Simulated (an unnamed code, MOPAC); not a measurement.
Species: t-butyl radical, C₄H₉, net charge 0, doublet state. SMILES: C[C](C)C
Geometry: optimised at B3LYP-D3(BJ)/def2-TZVP (unnamed code).

Wanted: vertical ionisation energy to the singlet, in eV. Set-up: UHF or UKS for open shells; 6-31G* and kin with 6d, 5d where marked; no dispersion term unless named; each state is the SCF solution reached for its charge and spin; non-relativistic; no spin-orbit coupling. First-principles rows: single points at B3LYP-D3(BJ) geometries (unnamed code). Semi-empirical rows: differences of heats of formation at the shared geometry for vertical values.

```json
[
 {"species": "charge 1, singlet", "coefficient": "+1", "E at HF/6-31G* (unnamed code), Eh": "-156.42970", "E at wB97X-V/def2-TZVPD (unnamed code), Eh": "-157.54244", "heat of formation at PM3 (MOPAC), kcal/mol": "185.59"},
 {"species": "charge 0, doublet", "coefficient": "-1", "E at HF/6-31G* (unnamed code), Eh": "-156.67414", "E at wB97X-V/def2-TZVPD (unnamed code), Eh": "-157.80209", "heat of formation at PM3 (MOPAC), kcal/mol": "-7.50"}
]
```

 1 Eh = 27.2114 eV and 1 eV = 23.0605 kcal/mol.

Task: Work the quantity out at each level.

Result: 
- HF/6-31G*: the sum of coefficient times E is 0.24444 Eh, or 6.652 eV. Result: 6.65 eV.
- wB97X-V/def2-TZVPD: the sum of coefficient times E is 0.25965 Eh, or 7.065 eV. Result: 7.07 eV.
- PM3: the sum of coefficient times heat of formation is 193.09 kcal/mol, or 8.37 eV.
